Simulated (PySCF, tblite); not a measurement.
# C2H4O: diradical character

Aim: compute the diradical character of C2H4O (`[CH]OC`).

Computed with tblite 0.8.0 and PySCF 2.14.0 and routines of our own; the level stands in each step. Atoms count from 0.

## 1. The starting structure

7 atoms, charge 0, high-spin multiplicity 3; geometry from: distance geometry.

## 2. Optimising the geometry with GFN2-xTB, multiplicity 3

Job settings and geometry (Å):

```
{"job": {"kind": "relax", "method": "GFN2-xTB"}, "charge": 0, "multiplicity": 3}
C      1.621300    -0.435300     0.032800
O      0.342900    -0.962800    -0.025900
C     -0.660000    -0.012400    -0.004100
H      1.610000     0.674200     0.010800
H     -0.722400     0.563700     0.931400
H     -1.619100    -0.577200    -0.128300
H     -0.572700     0.749800    -0.816700
```

Command:

```bash
$ OMP_NUM_THREADS=1 python exch_run.py task.json out
```

One launch serves the whole session: the jobs run in the order shown.

Log:

```text
step      E/eV     max force
  0    -276.59188    3.104
  1    -276.85515    1.214
  2    -276.89460    0.816
  3    -276.91784    0.771
  4    -276.94541    0.429
  5    -276.95322    0.334
  6    -276.96363    0.317
  7    -276.96982    0.292
  8    -276.97661    0.243
  9    -276.98367    0.295
 10    -276.99363    0.321
 11    -277.01081    0.447
 12    -277.02375    1.053
 13    -277.05043    0.585
 14    -277.07727    0.539
 15    -277.08182    1.479
 16    -277.13954    0.491
 17    -277.15559    0.387
 18    -277.17009    0.718
 19    -277.17942    0.413
 20    -277.18452    0.170
 21    -277.18829    0.127
 22    -277.19012    0.149
 23    -277.19179    0.134
 24    -277.19277    0.091
 25    -277.19324    0.052
 26    -277.19338    0.029
 27    -277.19348    0.039
 28    -277.19364    0.049
 29    -277.19386    0.059
 30    -277.19407    0.052
 31    -277.19420    0.032
 32    -277.19429    0.034
 33    -277.19442    0.056
 34    -277.19472    0.090
 35    -277.19537    0.137
 36    -277.19647    0.181
 37    -277.19764    0.190
 38    -277.19914    0.110
 39    -277.20064    0.104
 40    -277.20194    0.165
 41    -277.20361    0.174
 42    -277.20371    0.182
 43    -277.20203    0.293
 44    -277.20463    0.073
 45    -277.20478    0.032
 46    -277.20486    0.027
 47    -277.20493    0.029
 48    -277.20497    0.025
 49    -277.20500    0.008
```

Hardware: 1 thread of Arm Neoverse N1, shared host.

Step by step: (not every step is listed)

```
step  energy from step 0 (eV)  largest force (eV/Å)
   0                   0.0000                3.1041
   1                  -0.2633                1.2145
   2                  -0.3027                0.8155
   3                  -0.3260                0.7713
   4                  -0.3535                0.4288
   5                  -0.3613                0.3344
   6                  -0.3718                0.3174
   7                  -0.3779                0.2924
   8                  -0.3847                0.2430
  11                  -0.4189                0.4467
  14                  -0.4854                0.5389
  17                  -0.5637                0.3871
  20                  -0.5926                0.1705
  23                  -0.5999                0.1339
  26                  -0.6015                0.0294
  29                  -0.6020                0.0588
  32                  -0.6024                0.0339
  35                  -0.6035                0.1370
  38                  -0.6073                0.1102
  41                  -0.6117                0.1737
  44                  -0.6128                0.0734
  45                  -0.6129                0.0318
  46                  -0.6130                0.0274
  47                  -0.6130                0.0292
  48                  -0.6131                0.0255
  49                  -0.6131                0.0084
```

Close pairs (by a distance rule), those that changed most:

```
 bond  before (Å)  after (Å)  change (Å)
C0–O1       1.384      1.319      -0.065
O1–C2       1.382      1.432      +0.051
C0–H3       1.110      1.077      -0.033
C2–H5       1.120      1.088      -0.032
C2–H6       1.118      1.093      -0.024
C2–H4       1.100      1.093      -0.007
```

The final coordinates are the input of the step that follows.

## 3. Geometry optimisation at PBE0-D3(BJ)/def2-SVP, multiplicity 3

Job settings and geometry (Å):

```
{"job": {"kind": "geom", "xc": "PBE0", "basis": "def2-SVP", "d3": "d3bj", "grid": 1, "mult": 3}, "charge": 0, "multiplicity": 3}
C      1.540332    -0.089214     0.330669
O      0.424456    -0.722266     0.023810
C     -0.811416     0.001751     0.002544
H      2.229019     0.302473    -0.398992
H     -1.041188     0.390748     0.998039
H     -1.578148    -0.706420    -0.304688
H     -0.756386     0.832738    -0.705536
```

Log:

```text
step   0  E = -153.39311944  max force = 0.017767
step   1  E = -153.39385723  max force = 0.002537
step   2  E = -153.39386971  max force = 0.000928
step   3  E = -153.39387178  max force = 0.000163
optimisation converged
```

Wall time 9.9 s (1 thread of Arm Neoverse N1, shared host); peak memory 0.27 GiB.

Along the way:

```
step  energy from step 0 (eV)  largest force component (eV/Å)
   0                   0.0000                          0.9136
   1                  -0.0201                          0.1305
   2                  -0.0204                          0.0477
   3                  -0.0205                          0.0084
```

Distances of close pairs at the start and the end, largest changes first:

```
 bond  before (Å)  after (Å)  change (Å)
C0–H3       1.077      1.103      +0.026
O1–C2       1.432      1.420      -0.012
C2–H6       1.093      1.103      +0.010
C2–H5       1.088      1.098      +0.010
C2–H4       1.093      1.101      +0.008
C0–O1       1.319      1.314      -0.005
```

The next job starts from the end point, and lists it.

```
                       at the end point  value
point group (found at 0.08 Å tolerance)     C1
                      dipole moment (D)    n/a
                                   ⟨S²⟩  2.004
```

## 4. Optimising the geometry at PBE0-D3(BJ)/def2-SVP, multiplicity 1 (broken symmetry allowed)

Job settings and geometry (Å):

```
{"job": {"kind": "geom", "xc": "PBE0", "basis": "def2-SVP", "d3": "d3bj", "grid": 1, "mult": 1, "from_first": true, "bs": true}, "charge": 0, "multiplicity": 1}
C      1.520881    -0.083182     0.336881
O      0.420203    -0.732734     0.029922
C     -0.799944    -0.006065     0.003514
H      2.233338     0.316215    -0.404119
H     -1.037408     0.393298     1.002101
H     -1.585751    -0.706373    -0.307434
H     -0.744650     0.828650    -0.715018
```

Log:

```text
step   0  E = -153.38222984  max force = 0.031046
step   1  E = -153.38806249  max force = 0.016399
step   2  E = -153.39978911  max force = 0.020352
step   3  E = -153.42041009  max force = 0.035264
step   4  E = -153.41936132  max force = 0.012243
step   5  E = -153.42366211  max force = 0.007496
step   6  E = -153.42388692  max force = 0.002290
step   7  E = -153.42390569  max force = 0.000815
step   8  E = -153.42393041  max force = 0.001294
step   9  E = -153.42399539  max force = 0.005322
step  10  E = -153.42120617  max force = 0.036956
step  11  E = -153.42412280  max force = 0.022749
step  12  E = -153.42432008  max force = 0.013731
step  13  E = -153.42454392  max force = 0.016703
step  14  E = -153.42432856  max force = 0.021838
step  15  E = -153.42531865  max force = 0.013329
step  16  E = -153.42555457  max force = 0.006970
step  17  E = -153.42566548  max force = 0.000840
step  18  E = -153.42567059  max force = 0.000148
optimisation converged
```

Run time: 48 s. Hardware: 1 thread of Arm Neoverse N1, shared host; peak memory 0.27 GiB.

Relaxation path: (the energy doesn't fall at every step)

```
step  energy from step 0 (eV)  largest force component (eV/Å)
   0                   0.0000                          1.5965
   1                  -0.1587                          0.8433
   2                  -0.4778                          1.0465
   3                  -1.0389                          1.8133
   4                  -1.0104                          0.6296
   5                  -1.1274                          0.3855
   6                  -1.1335                          0.1178
   7                  -1.1341                          0.0419
   8                  -1.1347                          0.0665
   9                  -1.1365                          0.2737
  10                  -1.0606                          1.9004
  11                  -1.1400                          1.1698
  12                  -1.1453                          0.7061
  13                  -1.1514                          0.8589
  14                  -1.1456                          1.1230
  15                  -1.1725                          0.6854
  16                  -1.1789                          0.3584
  17                  -1.1819                          0.0432
  18                  -1.1821                          0.0076
```

Close pairs (by a distance rule), those that changed most:

```
 bond  before (Å)  after (Å)  change (Å)
C0–O1       1.314      1.291      -0.024
C0–H3       1.103      1.125      +0.022
O1–C2       1.420      1.426      +0.006
C2–H6       1.103      1.099      -0.004
C2–H4       1.101      1.099      -0.002
C2–H5       1.098      1.099      +0.001
```

Where it ended (Å):

```xyz
7

C     1.43215    0.14061    0.43774
O     0.52942   -0.14161   -0.44077
C    -0.83406   -0.00847   -0.04343
H     2.38415   -0.04270   -0.13246
H    -0.87390    0.29729    1.01170
H    -1.32662   -0.97869   -0.19499
H    -1.30448    0.74338   -0.69194
```

```
                       at the end point  value
point group (found at 0.08 Å tolerance)     Cs
                      dipole moment (D)    n/a
                                   ⟨S²⟩  0.000
```

## 5. Diradical character: CASSCF and SC-NEVPT2/def2-TZVP (2,2), geometry of multiplicity 3

Job settings and geometry (Å):

```
{"job": {"kind": "cas", "basis": "def2-TZVP", "active": "magnetic"}, "charge": 0, "high_spin_multiplicity": 3}
C      1.520881    -0.083182     0.336881
O      0.420203    -0.732734     0.029922
C     -0.799944    -0.006065     0.003514
H      2.233338     0.316215    -0.404119
H     -1.037408     0.393298     1.002101
H     -1.585751    -0.706373    -0.307434
H     -0.744650     0.828650    -0.715018
```

Method: CASSCF and SC-NEVPT2/def2-TZVP spin states, gas phase.

Log:

```text
start orbitals: natural orbitals of the high-spin HF determinant (converged)
active space: 2 electrons in 2 orbitals, 11 closed; orbitals optimised for multiplicities 3 1
macro   0  E = -152.8406475085  dE =  0.000e+00  |g| = 1.892e-01
macro   1  E = -152.8446692948  dE = -4.022e-03  |g| = 4.814e-02
macro   2  E = -152.8451610148  dE = -4.917e-04  |g| = 1.900e-02
macro   3  E = -152.8451967366  dE = -3.572e-05  |g| = 8.967e-03
macro   4  E = -152.8452040445  dE = -7.308e-06  |g| = 2.639e-03
macro   5  E = -152.8452049577  dE = -9.132e-07  |g| = 8.843e-04
macro   6  E = -152.8452051395  dE = -1.818e-07  |g| = 3.426e-04
macro   7  E = -152.8452051626  dE = -2.312e-08  |g| = 1.580e-04
CASSCF converged, mean energy = -152.8452051626
2S+1 = 3  root 0  E(CAS) = -152.85678158  E(NEVPT2) = -153.37402740  occupations 1.000 1.000
2S+1 = 1  root 0  E(CAS) = -152.83362875  E(NEVPT2) = -153.35454001  occupations 1.807 0.193
2S+1 = 1  root 1  E(CAS) = -152.75377549  E(NEVPT2) = -153.31749948  occupations 1.061 0.939
2S+1 = 1  root 2  E(CAS) = -152.65871811  E(NEVPT2) = -153.23502715  occupations 1.809 0.191
D(spin-spin) = 0.6555 cm-1, E/D = 0.194
D(spin-orbit) = 0.0838 cm-1, D(total) = 0.7380 cm-1, E/D = 0.172
```

Wall time 4.5 s (1 thread of Arm Neoverse N1, shared host); peak memory 0.3 GiB.

From this job:

```
                   quantity          value
                 J (CASSCF)      2541 cm⁻¹
                 J (NEVPT2)      2138 cm⁻¹
low less high spin (NEVPT2)  12.2 kcal/mol
         diradical index y0           0.19
               zero-field D     0.738 cm⁻¹
```

Mulliken spin populations of the high-spin state:

```
atom  value (e)
  C0       1.86
  O1       0.07
  C2       0.02
  H3       0.04
  H4       0.01
  H5       0.00
  H6       0.00
```

## 6. Diradical character: CASSCF and SC-NEVPT2/def2-TZVP (2,2), geometry of multiplicity 3

The job, as its differences from that of step 5:

```diff
@@ -1,2 +1,2 @@
-{"job": {"kind": "cas", "basis": "def2-TZVP", "active": "magnetic"}, "charge": 0, "high_spin_multiplicity": 3}
+{"job": {"kind": "cas", "basis": "def2-TZVP", "active": "natural", "max": 8, "thr": 0.006, "orbitals": "low"}, "charge": 0, "high_spin_multiplicity": 3}
 C      1.520881    -0.083182     0.336881
```

Level: CASSCF and SC-NEVPT2/def2-TZVP spin states, gas phase.

Log:

```text
start orbitals: natural orbitals of the high-spin HF determinant (converged)
active space: 2 electrons in 2 orbitals, 11 closed; orbitals optimised for multiplicities 1
macro   0  E = -152.8208563308  dE =  0.000e+00  |g| = 3.777e-01
macro   1  E = -152.8373175541  dE = -1.646e-02  |g| = 8.910e-02
macro   2  E = -152.8404132835  dE = -3.096e-03  |g| = 5.664e-02
macro   3  E = -152.8417379348  dE = -1.325e-03  |g| = 4.320e-02
macro   4  E = -152.8423454918  dE = -6.076e-04  |g| = 2.834e-02
macro   5  E = -152.8425230384  dE = -1.775e-04  |g| = 1.223e-02
macro   6  E = -152.8425656854  dE = -4.265e-05  |g| = 5.065e-03
macro   7  E = -152.8425741864  dE = -8.501e-06  |g| = 2.478e-03
macro   8  E = -152.8425755915  dE = -1.405e-06  |g| = 1.333e-03
macro   9  E = -152.8425760480  dE = -4.566e-07  |g| = 7.558e-04
macro  10  E = -152.8425762734  dE = -2.254e-07  |g| = 6.041e-04
macro  11  E = -152.8425764028  dE = -1.294e-07  |g| = 4.391e-04
macro  12  E = -152.8425764681  dE = -6.533e-08  |g| = 2.464e-04
CASSCF converged, mean energy = -152.8425764681
2S+1 = 3  root 0  E(CAS) = -152.75527430  E(NEVPT2) = -153.31705980  occupations 1.000 1.000
2S+1 = 1  root 0  E(CAS) = -152.84257647  E(NEVPT2) = -153.35032523  occupations 1.901 0.099
2S+1 = 1  root 1  E(CAS) = -152.55274534  E(NEVPT2) = -153.26338572  occupations 1.033 0.967
2S+1 = 1  root 2  E(CAS) = -152.37600298  E(NEVPT2) = -153.13200079  occupations 1.901 0.099
D(spin-spin) = -1.0337 cm-1, E/D = 0.142
D(spin-orbit) = -0.0160 cm-1, D(total) = -1.0258 cm-1, E/D = 0.136
```

It took 3 s on 1 thread of Arm Neoverse N1, shared host; peak memory 0.3 GiB.

J and the spin gap of this run are not to be taken as properties: the orbitals were optimised for multiplicity 1 alone, so the other state lies too high.

## 7. Diradical character: HF/def2-TZVP, geometry of multiplicity 3

Job settings and geometry (Å):

```
{"job": {"kind": "bs", "xc": "HF", "basis": "def2-TZVP", "rks": true, "grid": 1}, "charge": 0, "high_spin_multiplicity": 3}
C      1.520881    -0.083182     0.336881
O      0.420203    -0.732734     0.029922
C     -0.799944    -0.006065     0.003514
H      2.233338     0.316215    -0.404119
H     -1.037408     0.393298     1.002101
H     -1.585751    -0.706373    -0.307434
H     -0.744650     0.828650    -0.715018
```

With the program's defaults for keys left out, this is: HF/def2-TZVP high-spin, broken-symmetry and restricted single points, gas phase.

Log:

```text
high-spin state, multiplicity 3
final grid: 55112 points
cycle   1  E = -152.7809269728  dE =  2.964e-01  |g| = 3.319e-01  |ddm| = 1.534e+00
cycle   2  E = -152.8472903491  dE = -6.636e-02  |g| = 1.505e-01  |ddm| = 5.474e-01
cycle   3  E = -152.8598787600  dE = -1.259e-02  |g| = 6.443e-02  |ddm| = 1.243e-01
cycle   4  E = -152.8639933954  dE = -4.115e-03  |g| = 2.585e-02  |ddm| = 1.024e-01
cycle   5  E = -152.8651104819  dE = -1.117e-03  |g| = 1.400e-02  |ddm| = 5.144e-02
cycle   6  E = -152.8655616597  dE = -4.512e-04  |g| = 5.414e-03  |ddm| = 3.553e-02
cycle   7  E = -152.8656279313  dE = -6.627e-05  |g| = 2.044e-03  |ddm| = 1.341e-02
cycle   8  E = -152.8656343741  dE = -6.443e-06  |g| = 7.596e-04  |ddm| = 3.818e-03
cycle   9  E = -152.8656352629  dE = -8.888e-07  |g| = 2.836e-04  |ddm| = 1.482e-03
cycle  10  E = -152.8656353997  dE = -1.368e-07  |g| = 1.122e-04  |ddm| = 6.050e-04
cycle  11  E = -152.8656354217  dE = -2.206e-08  |g| = 4.592e-05  |ddm| = 2.245e-04
cycle  12  E = -152.8656354258  dE = -4.053e-09  |g| = 1.788e-05  |ddm| = 1.021e-04
converged SCF energy = -152.8656354258

broken-symmetry state, M_S = 0, start: spins of the second site flipped
final grid: 25432 points
cycle   1  E = -152.8403746761  dE = -1.442e-02  |g| = 4.610e-02  |ddm| = 1.418e-01
cycle   2  E = -152.8439933019  dE = -3.619e-03  |g| = 2.508e-02  |ddm| = 6.613e-02
cycle   3  E = -152.8461648138  dE = -2.172e-03  |g| = 1.364e-02  |ddm| = 6.656e-02
cycle   4  E = -152.8469194569  dE = -7.546e-04  |g| = 8.409e-03  |ddm| = 3.870e-02
cycle   5  E = -152.8472487003  dE = -3.292e-04  |g| = 2.902e-03  |ddm| = 3.605e-02
cycle   6  E = -152.8472769613  dE = -2.826e-05  |g| = 1.255e-03  |ddm| = 9.511e-03
cycle   7  E = -152.8472823322  dE = -5.371e-06  |g| = 5.697e-04  |ddm| = 4.802e-03
cycle   8  E = -152.8472834722  dE = -1.140e-06  |g| = 4.612e-04  |ddm| = 1.236e-03
cycle   9  E = -152.8472845292  dE = -1.057e-06  |g| = 3.998e-04  |ddm| = 1.295e-03
cycle  10  E = -152.8472859019  dE = -1.373e-06  |g| = 3.302e-04  |ddm| = 1.971e-03
cycle  11  E = -152.8472879707  dE = -2.069e-06  |g| = 1.843e-04  |ddm| = 4.341e-03
cycle  12  E = -152.8472886558  dE = -6.851e-07  |g| = 7.170e-05  |ddm| = 3.277e-03
cycle  13  E = -152.8472887130  dE = -5.723e-08  |g| = 2.867e-05  |ddm| = 9.847e-04
cycle  14  E = -152.8472887167  dE = -3.675e-09  |g| = 1.444e-05  |ddm| = 2.144e-04
converged SCF energy = -152.8472887167

<S^2> high spin = 2.0122, broken symmetry = 0.8487
E(HS) - E(BS) = -4026.64 cm-1
J_noodleman = 4026.64 cm-1
J_unprojected = 2013.32 cm-1
J_yamaguchi = 3460.76 cm-1

restricted closed-shell singlet
final grid: 25432 points
cycle   1  E = -152.8189729970  dE = -1.383e-02  |g| = 5.166e-02  |ddm| = 2.938e-01
cycle   2  E = -152.8200826329  dE = -1.110e-03  |g| = 2.123e-02  |ddm| = 7.634e-02
cycle   3  E = -152.8202949566  dE = -2.123e-04  |g| = 1.224e-02  |ddm| = 3.195e-02
cycle   4  E = -152.8203694212  dE = -7.446e-05  |g| = 2.837e-03  |ddm| = 2.076e-02
cycle   5  E = -152.8203775181  dE = -8.097e-06  |g| = 1.162e-03  |ddm| = 6.283e-03
cycle   6  E = -152.8203799552  dE = -2.437e-06  |g| = 6.946e-04  |ddm| = 3.436e-03
cycle   7  E = -152.8203813200  dE = -1.365e-06  |g| = 5.267e-04  |ddm| = 2.427e-03
cycle   8  E = -152.8203826125  dE = -1.293e-06  |g| = 3.315e-04  |ddm| = 3.326e-03
cycle   9  E = -152.8203832654  dE = -6.529e-07  |g| = 9.912e-05  |ddm| = 3.661e-03
cycle  10  E = -152.8203833000  dE = -3.464e-08  |g| = 3.050e-05  |ddm| = 8.484e-04
cycle  11  E = -152.8203833013  dE = -1.271e-09  |g| = 1.039e-05  |ddm| = 1.524e-04
converged SCF energy = -152.8203833013
```

It took 3.1 s on 1 thread of Arm Neoverse N1, shared host; peak memory 0.3 GiB.

From this job:

```
                                                                           quantity          value
                                                                      J (Yamaguchi)      3461 cm⁻¹
                                                      low less high spin, projected  19.9 kcal/mol
closed shell less high spin (no spin gap: the broken-symmetry state lies far lower)  28.4 kcal/mol
```

(Continued in part 2 of 4.)
